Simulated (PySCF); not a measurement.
Löwdin shares of the frontier orbitals

Species: C4H9NS.
Structure used (GFN2-xTB), in Å, numbered top down from 1:
```xyz
15
C4H9NS angstrom
C      1.894    0.752   -0.290
N      0.492    0.822   -0.023
C     -0.314   -0.125   -0.218
C      0.016   -1.495   -0.752
C     -1.764    0.083    0.102
S     -2.147    1.774    0.665
H      2.297   -0.264   -0.351
H      2.090    1.265   -1.234
H      2.407    1.300    0.500
H      0.473   -1.406   -1.737
H     -0.874   -2.111   -0.830
H      0.729   -1.989   -0.093
H     -2.066   -0.612    0.890
H     -2.373   -0.119   -0.782
H     -0.865    2.135    0.626
```

Method used: PySCF 2.14.0, density-fitted response routines, TDDFT CAM-B3LYP/def2-SVPD, vertical, gas phase, core orbitals frozen in the response. GFN2-xTB frequencies show an imaginary mode (43i cm⁻¹), so this geometry is no minimum at that level.

Kohn–Sham orbitals with the atoms that hold most of them (Löwdin shares over 4%, at most four atoms; ? is withheld):

| orbital | ε (eV) | atoms |
| --- | --- | --- |
| HOMO-3 | -10.33 | S6 58%, C5 15%, C3 9%, H15 7% |
| HOMO-2 | -9.75 | N2 38%, C3 23%, C1 11%, H8 6% |
| HOMO-1 | -8.62 | ? |
| HOMO | -7.72 | S6 76%, C5 12%, H15 7% |
| LUMO | ? | ? |
| LUMO+1 | 1.05 | C3 27%, N2 24%, C4 11%, H10 7% |
| LUMO+2 | 1.53 | S6 48%, C1 15%, H9 7%, H8 5% |

(1) Which atoms hold the LUMO, and with what shares?

(2) Which atoms hold the HOMO-1, and with what shares?

(3) What is the LUMO energy, and the HOMO–LUMO gap?

Answers

(1) C4 (bonded to C and 3 H) 18%; C3 (bonded to 2 C and N) 12%; S6 (bonded to C and H) 12%; C1 (bonded to N and 3 H) 11%. By element: carbon 41% or more, sulfur 12%.

(2) N2 (bonded to 2 C) 53%; C1 (bonded to N and 3 H) 10%; S6 (bonded to C and H) 9%; C3 (bonded to 2 C and N) 7%. By element: nitrogen 53%, carbon 18% or more, sulfur 9%.

(3) ε(LUMO) = 1.00 eV; the gap is 8.72 eV (0.3203 hartree).

Question: How does S1 compare with the orbital gap of 8.72 eV?

Answer: S1 is at 5.25 eV (f = 0.0007), 3.47 eV below the gap, made of HOMO-1→LUMO+1 (76%), HOMO-1→LUMO (20%). Its leading pair isn't HOMO and LUMO; the energies of that pair differ by 9.68 eV. 

Next come S2 at 5.67 eV (f 0.0013), HOMO→LUMO+2 (34%), HOMO→LUMO+1 (21%), HOMO→LUMO+4 (18%); S3 at 5.84 eV (f 0.012), HOMO→LUMO+1 (57%), HOMO→LUMO (36%); S4 at 6.20 eV (f 0.059), HOMO→LUMO+3 (63%), HOMO→LUMO (16%), HOMO→LUMO+2 (10%); S5 at 6.76 eV (f 0.0021), HOMO→LUMO (24%), HOMO→LUMO+6 (21%), HOMO→LUMO+7 (17%).

Löwdin shares depend on the basis, the more so with diffuse functions.

One conformer stands for the species.

The TDDFT CAM-B3LYP/def2-SVPD run behind this (15 atoms in its input) took 58 s (wall time) on one thread of Arm Neoverse N1, with a peak memory of 0.9 GiB. The host was shared with other jobs.
